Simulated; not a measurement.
## Elastic constant C12 of zinc-blende CuCl at several levels of theory

No measured value is used here.

```
level (code)                   value (GPa)  cell (Å³/atom)
-----------------------------  -----------  --------------
LDA                          69.7           17.65
PBE                          44.6           19.94
PBEsol                       58.5           18.51
B3LYP (VWN-RPA form)         36.1           21.33
HSE06                           ?           20.21
```

Task: What belongs in the gaps?

Result: 
- HSE06, value (GPa): 41.9

Each level is taken at its own relaxed cell. K meshes differ between the levels. The program's density-functional and Hartree–Fock values are scalar-relativistic unless marked +SOC, with PAW data made under PBE.
